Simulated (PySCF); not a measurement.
# 1,1-difluoro-2-methylpropane (C₄H₈F₂): NMR shifts at several levels of theory, part 2 of 2

PySCF 2.14.0. Atoms count from 0. The steps go on from the part before.

## 9. Shielding tensors: PBE0/aug-cc-pVDZ

The job: settings as JSON, then the geometry in Å.

```
{"job": {"kind": "nmr", "xc": "PBE0", "basis": "aug-cc-pVDZ", "pop": true}, "charge": 0, "multiplicity": 1}
C      1.436941     0.116024     0.180245
C      0.045696    -0.153154    -0.378890
C     -0.690111    -1.246244     0.385792
C     -0.782143     1.115601    -0.401220
F     -0.940416     1.602855     0.855379
F     -0.167697     2.076523    -1.130083
H      2.051945    -0.794725     0.140382
H      1.947758     0.903508    -0.391348
H      1.375756     0.442447     1.229429
H      0.137218    -0.457253    -1.436719
H     -1.669446    -1.473421    -0.064193
H     -0.102710    -2.175867     0.395472
H     -0.859516    -0.940986     1.429651
H     -1.789258     0.956247    -0.828615
```

With the program's defaults for keys left out, this is: GIAO PBE0/aug-cc-pVDZ NMR shielding, non-relativistic, gas phase.

The program printed:

```text
coarse grid: 11480 points
cycle   1  E = -356.5122410345  dE =  5.643e-01  |g| = 6.511e-01  |ddm| = 8.734e+00
cycle   2  E = -356.4532515273  dE =  5.899e-02  |g| = 8.973e-01  |ddm| = 2.393e+00
cycle   3  E = -356.5924173508  dE = -1.392e-01  |g| = 6.151e-02  |ddm| = 1.348e+00
cycle   4  E = -356.5930246431  dE = -6.073e-04  |g| = 2.834e-02  |ddm| = 1.563e-01
cycle   5  E = -356.5932091170  dE = -1.845e-04  |g| = 4.421e-03  |ddm| = 6.481e-02
cycle   6  E = -356.5932135461  dE = -4.429e-06  |g| = 1.019e-03  |ddm| = 1.179e-02
final grid: 111016 points
cycle   7  E = -356.6000670404  dE = -3.697e-05  |g| = 8.653e-03  |ddm| = 2.103e-01
cycle   8  E = -356.6000555442  dE =  1.150e-05  |g| = 1.162e-02  |ddm| = 4.179e-02
cycle   9  E = -356.6000844768  dE = -2.893e-05  |g| = 8.795e-04  |ddm| = 1.985e-02
cycle  10  E = -356.6000846140  dE = -1.372e-07  |g| = 2.374e-04  |ddm| = 1.812e-03
cycle  11  E = -356.6000846241  dE = -1.009e-08  |g| = 4.343e-05  |ddm| = 4.981e-04
cycle  12  E = -356.6000846245  dE = -3.934e-10  |g| = 1.705e-05  |ddm| = 1.435e-04
converged SCF energy = -356.6000846245

GIAO shielding tensors (ppm)
atom      isotropic    diamagn.    paramagn.     s11        s22        s33       span
  0 C      182.909     207.287     -24.378    173.713    177.288    197.727     24.014
  1 C      158.197     206.505     -48.308    150.855    156.006    167.731     16.876
  2 C      178.279     206.508     -28.229    165.747    172.279    196.812     31.065
  3 C       79.202     218.504    -139.302     59.669     85.502     92.435     32.766
  4 F      337.776     473.662    -135.886    237.979    353.047    422.302    184.323
  5 F      320.740     475.457    -154.717    216.523    341.251    404.447    187.924
  6 H       30.677      26.209       4.468     26.444     28.600     36.987     10.542
  7 H       29.911      25.513       4.398     24.900     28.609     36.225     11.325
  8 H       30.399      23.136       7.264     26.657     28.946     35.594      8.937
  9 H       29.546      27.279       2.267     26.191     27.722     34.725      8.534
 10 H       30.347      26.646       3.702     26.208     27.642     37.192     10.984
 11 H       30.384      26.103       4.281     26.131     28.445     36.577     10.446
 12 H       30.387      23.167       7.220     26.659     29.194     35.307      8.648
 13 H       25.612      29.115      -3.502     23.150     24.725     28.963      5.814
```

It took 21 s on 1 thread of Arm Neoverse V2, shared host; peak memory 0.89 GiB.

This run: δ C3 115.9, C1 36.9, C0 14.5, F4 -135.1, H13 5.78, H9 1.85 ppm (means over like atoms).

## 10. Shielding tensors: PBE0/IGLO-III

The job, as its differences from that of step 9:

```diff
@@ -1,2 +1,2 @@
-{"job": {"kind": "nmr", "xc": "PBE0", "basis": "aug-cc-pVDZ", "pop": true}, "charge": 0, "multiplicity": 1}
+{"job": {"kind": "nmr", "xc": "PBE0", "basis": "IGLO-III", "pop": true}, "charge": 0, "multiplicity": 1}
 C      1.436941     0.116024     0.180245
```

With the program's defaults for keys left out, this is: GIAO PBE0/IGLO-III NMR shielding, non-relativistic, gas phase.

The program printed:

```text
coarse grid: 11480 points
cycle   1  E = -356.6140876184  dE =  5.398e-01  |g| = 7.185e-01  |ddm| = 2.319e+00
cycle   2  E = -356.5420977887  dE =  7.199e-02  |g| = 1.017e+00  |ddm| = 7.800e-01
cycle   3  E = -356.7027722078  dE = -1.607e-01  |g| = 6.725e-02  |ddm| = 4.420e-01
cycle   4  E = -356.7033663411  dE = -5.941e-04  |g| = 3.791e-02  |ddm| = 4.876e-02
cycle   5  E = -356.7036746153  dE = -3.083e-04  |g| = 5.202e-03  |ddm| = 2.139e-02
cycle   6  E = -356.7036800475  dE = -5.432e-06  |g| = 1.223e-03  |ddm| = 3.321e-03
final grid: 111016 points
cycle   7  E = -356.7094574457  dE = -1.151e-04  |g| = 8.179e-03  |ddm| = 7.584e-02
cycle   8  E = -356.7094487061  dE =  8.740e-06  |g| = 1.059e-02  |ddm| = 1.013e-02
cycle   9  E = -356.7094718436  dE = -2.314e-05  |g| = 9.632e-04  |ddm| = 5.060e-03
cycle  10  E = -356.7094719511  dE = -1.075e-07  |g| = 4.292e-04  |ddm| = 6.601e-04
cycle  11  E = -356.7094719815  dE = -3.044e-08  |g| = 6.029e-05  |ddm| = 2.345e-04
cycle  12  E = -356.7094719822  dE = -6.866e-10  |g| = 1.995e-05  |ddm| = 4.213e-05
converged SCF energy = -356.7094719822

GIAO shielding tensors (ppm)
atom      isotropic    diamagn.    paramagn.     s11        s22        s33       span
  0 C      170.828     248.161     -77.333    161.111    164.020    187.352     26.241
  1 C      146.872     251.307    -104.435    138.563    144.386    157.666     19.103
  2 C      165.844     248.631     -82.787    152.547    158.700    186.285     33.738
  3 C       59.627     244.913    -185.286     39.397     66.782     72.704     33.307
  4 F      327.411     464.872    -137.461    220.274    343.749    418.211    197.937
  5 F      308.652     462.792    -154.139    196.883    330.144    398.930    202.047
  6 H       30.716      29.369       1.347     26.419     28.636     37.092     10.674
  7 H       29.952      29.101       0.852     24.900     28.644     36.313     11.413
  8 H       30.426      30.373       0.053     26.608     29.003     35.668      9.060
  9 H       29.562      30.779      -1.216     26.174     27.768     34.744      8.569
 10 H       30.397      29.589       0.808     26.218     27.682     37.292     11.074
 11 H       30.442      29.380       1.061     26.142     28.492     36.692     10.550
 12 H       30.425      30.536      -0.111     26.617     29.263     35.394      8.777
 13 H       25.663      28.377      -2.714     23.204     24.810     28.975      5.771
```

Run time: 34 s. Hardware: 1 thread of Arm Neoverse V2, shared host; peak memory 1 GiB.

Key values: δ C3 124.1, C1 36.9, C0 15.4, F4 -143.4, H13 5.71, H9 1.81 ppm (means over like atoms).

## 11. Shielding tensors: PBE0/pcSseg-0

The job, as its differences from that of step 10:

```diff
@@ -1,2 +1,2 @@
-{"job": {"kind": "nmr", "xc": "PBE0", "basis": "IGLO-III", "pop": true}, "charge": 0, "multiplicity": 1}
+{"job": {"kind": "nmr", "xc": "PBE0", "basis": "pcSseg-0", "pop": true}, "charge": 0, "multiplicity": 1}
 C      1.436941     0.116024     0.180245
```

Level: GIAO PBE0/pcSseg-0 NMR shielding, non-relativistic, gas phase.

The program printed:

```text
coarse grid: 11480 points
cycle   1  E = -355.7212114195  dE =  5.149e-01  |g| = 6.329e-01  |ddm| = 3.405e+00
cycle   2  E = -355.6683741645  dE =  5.284e-02  |g| = 8.839e-01  |ddm| = 1.382e+00
cycle   3  E = -355.8011292533  dE = -1.328e-01  |g| = 3.944e-02  |ddm| = 7.569e-01
cycle   4  E = -355.8013925878  dE = -2.633e-04  |g| = 2.284e-02  |ddm| = 6.621e-02
cycle   5  E = -355.8015126078  dE = -1.200e-04  |g| = 9.457e-04  |ddm| = 2.764e-02
cycle   6  E = -355.8015128180  dE = -2.101e-07  |g| = 5.176e-04  |ddm| = 2.153e-03
final grid: 111016 points
cycle   7  E = -355.7387417029  dE = -1.938e-05  |g| = 4.515e-03  |ddm| = 2.504e-02
cycle   8  E = -355.7387412710  dE =  4.318e-07  |g| = 4.690e-03  |ddm| = 1.029e-02
cycle   9  E = -355.7387468350  dE = -5.564e-06  |g| = 4.711e-04  |ddm| = 5.485e-03
cycle  10  E = -355.7387468672  dE = -3.221e-08  |g| = 9.534e-05  |ddm| = 5.636e-04
cycle  11  E = -355.7387468684  dE = -1.148e-09  |g| = 3.705e-05  |ddm| = 1.070e-04
cycle  12  E = -355.7387468687  dE = -3.008e-10  |g| = 4.374e-06  |ddm| = 3.994e-05
converged SCF energy = -355.7387468687

GIAO shielding tensors (ppm)
atom      isotropic    diamagn.    paramagn.     s11        s22        s33       span
  0 C      178.062     245.166     -67.103    167.392    171.980    194.815     27.423
  1 C      158.579     245.786     -87.207    146.674    155.605    173.457     26.784
  2 C      173.629     246.020     -72.391    159.552    167.080    194.255     34.703
  3 C       62.066     243.356    -181.290     38.466     68.377     79.353     40.887
  4 F      343.860     474.903    -131.043    248.670    339.639    443.273    194.603
  5 F      327.235     473.241    -146.006    228.230    330.977    422.499    194.269
  6 H       31.892      29.662       2.230     27.366     29.666     38.645     11.279
  7 H       31.113      29.179       1.934     25.666     29.731     37.941     12.275
  8 H       31.490      28.797       2.693     27.402     30.069     36.998      9.595
  9 H       31.122      31.820      -0.698     27.514     29.321     36.530      9.016
 10 H       31.676      29.634       2.042     27.391     28.793     38.844     11.452
 11 H       31.659      29.664       1.995     27.209     29.424     38.345     11.137
 12 H       31.543      28.907       2.636     27.389     30.437     36.804      9.415
 13 H       26.701      28.257      -1.556     23.774     25.591     30.740      6.966
```

Run time: 4.5 s. Hardware: 1 thread of Arm Neoverse V2, shared host; peak memory 0.48 GiB.

This run: δ C3 131.5, C1 34.9, C0 17.7, F4 -157.2, H13 6.13, H9 1.71 ppm (means over like atoms).

## 12. Shielding tensors: PBE0/pcSseg-2

The job, as its differences from that of step 11:

```diff
@@ -1,2 +1,2 @@
-{"job": {"kind": "nmr", "xc": "PBE0", "basis": "pcSseg-0", "pop": true}, "charge": 0, "multiplicity": 1}
+{"job": {"kind": "nmr", "xc": "PBE0", "basis": "pcSseg-2", "pop": true}, "charge": 0, "multiplicity": 1}
 C      1.436941     0.116024     0.180245
```

Level: GIAO PBE0/pcSseg-2 NMR shielding, non-relativistic, gas phase.

The program printed:

```text
coarse grid: 11480 points
cycle   1  E = -356.6104866760  dE =  5.335e-01  |g| = 7.185e-01  |ddm| = 2.311e+00
cycle   2  E = -356.5400453981  dE =  7.044e-02  |g| = 1.005e+00  |ddm| = 8.486e-01
cycle   3  E = -356.6993977882  dE = -1.594e-01  |g| = 6.723e-02  |ddm| = 4.925e-01
cycle   4  E = -356.7000428282  dE = -6.450e-04  |g| = 3.377e-02  |ddm| = 5.714e-02
cycle   5  E = -356.7002929353  dE = -2.501e-04  |g| = 5.330e-03  |ddm| = 2.504e-02
cycle   6  E = -356.7002986396  dE = -5.704e-06  |g| = 1.167e-03  |ddm| = 4.407e-03
final grid: 111016 points
cycle   7  E = -356.7010435133  dE = -1.189e-04  |g| = 7.810e-03  |ddm| = 5.278e-02
cycle   8  E = -356.7010355075  dE =  8.006e-06  |g| = 1.014e-02  |ddm| = 1.156e-02
cycle   9  E = -356.7010575056  dE = -2.200e-05  |g| = 9.041e-04  |ddm| = 6.504e-03
cycle  10  E = -356.7010576057  dE = -1.002e-07  |g| = 3.976e-04  |ddm| = 6.895e-04
cycle  11  E = -356.7010576309  dE = -2.517e-08  |g| = 5.613e-05  |ddm| = 2.334e-04
cycle  12  E = -356.7010576315  dE = -5.725e-10  |g| = 2.035e-05  |ddm| = 5.087e-05
converged SCF energy = -356.7010576315

GIAO shielding tensors (ppm)
atom      isotropic    diamagn.    paramagn.     s11        s22        s33       span
  0 C      170.830     242.998     -72.168    161.072    164.054    187.363     26.291
  1 C      147.011     244.572     -97.561    138.698    144.522    157.813     19.115
  2 C      165.790     243.378     -77.588    152.406    158.722    186.241     33.836
  3 C       58.808     237.817    -179.009     38.464     65.922     72.039     33.575
  4 F      328.216     469.352    -141.136    222.263    343.827    418.557    196.294
  5 F      309.026     467.195    -158.169    198.490    329.604    398.986    200.496
  6 H       30.583      29.712       0.872     26.259     28.442     37.049     10.790
  7 H       29.836      29.428       0.408     24.751     28.463     36.294     11.543
  8 H       30.309      30.258       0.051     26.483     28.818     35.625      9.142
  9 H       29.462      31.292      -1.830     26.016     27.667     34.704      8.688
 10 H       30.255      29.845       0.410     26.044     27.482     37.237     11.193
 11 H       30.306      29.727       0.580     25.981     28.300     36.638     10.656
 12 H       30.303      30.465      -0.162     26.482     29.076     35.352      8.870
 13 H       25.600      28.925      -3.324     23.149     24.711     28.941      5.792
```

It took 46 s on 1 thread of Arm Neoverse V2, shared host; peak memory 1.2 GiB.

Key values: δ C3 125.3, C1 37.1, C0 15.8, F4 -142.8, H13 5.64, H9 1.78 ppm (means over like atoms).

## 13. Side by side: NMR shifts

Shifts (ppm), means over like atoms, with basis size and wall time:

```tsv
run	C3	C1	C0	H13	H9	H6	F4	functions	time
PBE0/6-31G*	114.8	32.4	15.5	5.72	1.71	0.99	-138.8	100	7.1 s
PBE0/6-311+G(2d,p)	119.4	35.6	14.5	5.67	1.79	0.95	-145.0	210	20 s
PBE0/def2-SVP	116.8	32.3	15.2	5.34	1.46	0.86	-125.3	124	9.2 s
PBE0/def2-TZVP	122.6	36.1	15.3	5.64	1.81	0.96	-140.7	234	25 s
PBE0/cc-pVDZ	116.8	36.7	16.1	5.42	1.47	0.89	-135.1	124	9.1 s
PBE0/cc-pVTZ	121.4	35.4	15.2	5.60	1.75	0.96	-139.3	292	36 s
PBE0/aug-cc-pVDZ	115.9	36.9	14.5	5.78	1.85	1.04	-135.1	210	21 s
PBE0/IGLO-III	124.1	36.9	15.4	5.71	1.81	0.98	-143.4	290	34 s
PBE0/pcSseg-0	131.5	34.9	17.7	6.13	1.71	1.27	-157.2	70	4.5 s
PBE0/pcSseg-2	125.3	37.1	15.8	5.64	1.78	0.98	-142.8	328	46 s
```

## 14. Outcome

This closing draws on all 2 parts.

| quantity | value |
| --- | --- |
| point group | C1 |
| rotational constants (main isotopes) | 4.70, 2.83, 2.38 GHz |
| 13C shifts against TMS (PBE0/6-31G*, means over atoms taken as alike) | 114.8, 32.4, 15.5 ppm |
| 1H shifts against TMS (PBE0/6-31G*, means over atoms taken as alike) | 5.72, 1.71, 0.99 ppm |
| 19F shifts against CFCl3 (PBE0/6-31G*, means over atoms taken as alike) | -138.8 ppm |
| range of the shift of F4 | -157.2 to -125.3 ppm |

**Reading.** Single values in the summary come from the first run of each kind that ended normally (PBE0/6-31G*), which need not be the best level. Relaxing lowered the energy by 0.136 eV in 8 steps; the close pair that moved most is C3–H13, from 1.145 to 1.106 Å. At PBE0/6-31G*: Shielding is most anisotropic at F4, F5 (span 170 ppm, paramagnetic term -134 ppm). In ppm, F4 (with its like atoms) moves most: its shift spreads over 31.8 ppm, from -157.2 (PBE0/pcSseg-0) to -125.3 (PBE0/def2-SVP). Most of that comes from the computed reference, not from the atom's own shielding.
